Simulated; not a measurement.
Input for the program: R-CAM-B3LYP/def2-TZVPPD on ethylamine (SMILES CCN). Files ending in .json are basis or fitting sets from the Basis Set Exchange.

Input:
```yaml
crystal:
  periodic: [false, false, false]
  atoms:
    - {symbol: C, position_ang: [-0.10145587, -1.26816376, 0.12050989]}
    - {symbol: C, position_ang: [0.51858702, 0.11875551, 0.17464902]}
    - {symbol: N, position_ang: [-0.22630885, 0.97907183, 1.09947903]}
    - {symbol: H, position_ang: [0.45784903, -1.91651162, -0.55588580]}
    - {symbol: H, position_ang: [-0.10804700, -1.72614843, 1.11011052]}
    - {symbol: H, position_ang: [-1.13235719, -1.22134083, -0.24107425]}
    - {symbol: H, position_ang: [0.57579304, 0.53190469, -0.84224428]}
    - {symbol: H, position_ang: [1.54264839, 0.04593266, 0.54787486]}
    - {symbol: H, position_ang: [0.16021103, 1.91573653, 1.11588267]}
    - {symbol: H, position_ang: [-1.19440730, 1.06418942, 0.80918744]}
basis:
  gaussian:
    orbitals: def2-TZVPPD.json
hamiltonian:
  xc: {name: CAM-B3LYP}
scf: {lower_state_search: off}
```

Output:

```
Functional definition: CAM-B3LYP
[...]
these checks for a lower state are left out or cut short: stability, starts, cluster_reference, orbital_swaps, neighbouring_geometries, increment
integrals: 0.12 GiB planned
940 factors; their error is unknown
integrals: 0.16 GiB planned
341 factors; integrals over basis functions are off by at most 1.9e-5 eV
mean field: 1.33 GiB planned
mean field evaluation 1: about -3670.7385 eV, gradient 5.8e1 eV
mean field evaluation 2: about -3669.5917 eV, gradient 6.2e1 eV
mean field evaluation 4: about -3677.7977 eV, gradient 2.4e0 eV
mean field evaluation 8: about -3677.8090 eV, gradient 8.7e-2 eV
mean field evaluation 16: about -3677.7851 eV, gradient 4.5e-5 eV
mean field -3677.78508242 eV, -135.1561088868 hartree, gradient 2.3e-6 eV, S^2 0.000000; 0 other end points of the search recorded, 0 dependent functions left out
reference -3677.78520907 eV, -135.1561135411 hartree; 13, 13 occupied and 217, 217 virtual orbitals, 940 factors
Total energy: -3677.78520907 eV, -135.1561135411 hartree
Checks for a lower state left out: stability, starts, cluster_reference, orbital_swaps, neighbouring_geometries, increment
```

Self-consistency was reached.

Cost: roughly 4 core-seconds.
